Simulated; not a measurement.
# Counterpoise correction, worked out

The pair of C₂H₄ (SMILES C=C, atoms 1–6) and CH₃Cl (SMILES CCl, atoms 7–11), both closed shells, in one local arrangement (a lower one may exist), relaxed at PBE0-D4/def2-TZVP:

```
11
angstrom
C -0.2475 -0.2779 -1.7774
C 0.0250 0.9912 -1.5191
H -1.2637 -0.6572 -1.7609
H 0.5338 -0.9896 -2.0221
H 1.0408 1.3715 -1.5416
H -0.7566 1.7044 -1.2802
C 0.1231 -0.3976 1.8391
Cl 0.2512 -0.7751 3.5688
H 0.3681 -1.2888 1.2669
H 0.8206 0.4018 1.6024
H -0.8948 -0.0825 1.6241
```

Computed with an electronic-structure code (basis: def2-TZVPPD); correlated methods freeze the cores.

CCSD(T) total energies in eV:

| system | geometry | basis functions | energy |
| --- | --- | --- | --- |
| pair | pair | all | -15728.38776 |
| C₂H₄ | as in the pair | all (partner as ghosts) | -2134.50521 |
| CH₃Cl | as in the pair | all (partner as ghosts) | -13593.83664 |
| C₂H₄ | as in the pair | its own | -2134.49550 |
| CH₃Cl | as in the pair | its own | -13593.82639 |
| C₂H₄ | free (PBE0-D4 minimum) | its own | -2134.49516 |
| CH₃Cl | free (PBE0-D4 minimum) | its own | -13593.82586 |

**Question.** Work out the interaction energy with and without the counterpoise correction, the superposition error, and the binding energy from the relaxed fragments.

**Answer.** Without correction: -15728.38776 − (-2134.49550) − (-13593.82639) = -0.06587 eV.
With correction (each fragment in the whole basis): -15728.38776 − (-2134.50521) − (-13593.83664) = -0.04591 eV = -1.06 kcal/mol.
The superposition error is the difference, 0.01996 eV, 30 % of the uncorrected value: each fragment borrows its partner's functions.
Deformation from the free shapes: -0.00034 eV for C₂H₄ and -0.00053 eV for CH₃Cl (a small negative value is possible, since the free shapes are minima of another method).
Binding energy from relaxed fragments: -0.04591 + (-0.00034) + (-0.00053) = -0.04678 eV = -1.08 kcal/mol (electronic, without zero-point energy; negative means bound). For comparison, the corrected interaction energy by CCSD(T) at an estimated basis limit (MP2 extrapolated from triple and quadruple zeta, plus CCSD(T) − MP2 in triple zeta) is -0.052 eV; triple zeta with the correction binds less.

No T1 diagnostic of these runs exceeds 0.011.

For scale, one of the runs: CCSD(T)/def2-TZVPPD, 281 basis functions, launched by `dft run in.yaml --threads 4 --pin off --events-out ev --progress --plain --max-ram 9574MiB`. The run took 3.3 min on 4 CPU threads of an Arm Neoverse V1 (shared host), with 8 GiB of host memory at its peak.
